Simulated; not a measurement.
**Worked example: correlation energy of C₂H₄O₂, singlet**

Geometry: MP2(full)/6-31G*, from the G2/97 set.

| atom | x (Å) | y (Å) | z (Å) |
| --- | --- | --- | --- |
| C | 0.0348 | 0.1030 | 0.0000 |
| O | 0.2012 | 1.3085 | 0.0000 |
| O | -1.2017 | -0.4666 | 0.0000 |
| H | -1.8329 | 0.2820 | 0.0000 |
| C | 1.1086 | -0.9443 | 0.0000 |
| H | 2.0830 | -0.4597 | 0.0000 |
| H | 1.0034 | -1.5799 | 0.8817 |
| H | 1.0034 | -1.5799 | -0.8817 |

Basis STO-3G. Only valence electrons are correlated (noble-gas cores frozen), which leaves 24 electrons in 20 orbitals. R marks a restricted (for open shells ROHF) determinant.

Full CI isn't at hand for all of this; RCCSDTQ serves as the reference, and is uncertain by about the last step of the cluster series.

Runs differ by some tens of microhartree through their thresholds, so steps under 0.03 kcal/mol mean nothing.

```json
{"level": "RHF", "total energy (hartree)": "-224.807976"}
{"level": "RMP2", "total energy (hartree)": "-225.012099"}
{"level": "RCCSD", "total energy (hartree)": "-225.052648"}
{"level": "RCCSD(T)", "total energy (hartree)": "-225.059500"}
{"level": "RCCSDT", "total energy (hartree)": "-225.060490"}
{"level": "RCCSDT(Q)", "total energy (hartree)": "-225.060761"}
{"level": "RCCSDTQ", "total energy (hartree)": "-225.060764"}
```

Task: What is the correlation energy at RCCSDTQ, and what share of it do RMP2 and RCCSD recover?

Result: E(corr) = -225.060764 − (-224.807976) = -0.252788 hartree = -6.879 eV. RMP2: -0.204123 / -0.252788 = 80.75 %. RCCSD: -0.244672 / -0.252788 = 96.79 %.

Task: By how many kcal/mol does RCCSD(T) miss RCCSDTQ (1 hartree = 627.509 kcal/mol), and which steps make up the rest?

Result: -225.059500 − (-225.060764) = 0.001264 hartree = 0.79 kcal/mol. Steps: RCCSDT − RCCSD(T) = -0.62, RCCSDT(Q) − RCCSDT = -0.17, RCCSDTQ − RCCSDT(Q) = 0.00 kcal/mol. That is within 1 kcal/mol of the reference in this basis, which itself misses far more of the correlation at the basis-set limit.

Timing: 22 timed runs behind this (inputs of 8 atoms) needed 0.27 s to 3.1 min of wall time each (median 1 s), on 1 to 2 threads of AMD EPYC 7R13, plus one NVIDIA H100 GPU for 2 of the runs. Among them: CCSD(T)/STO-3G (2 runs), 0.33 to 1.1 s each on one thread; CCSDT(Q)/STO-3G (2 runs), 2.3 to 11 s each on one thread; CCSDTQ/STO-3G (2 runs), 64 s to 3.1 min each on 1 to 2 threads, plus one NVIDIA H100 GPU for one of the runs. The times give a sense of scale, and aren't a controlled comparison. The hosts and some GPUs were shared, so the times are rough. The program was a development build.
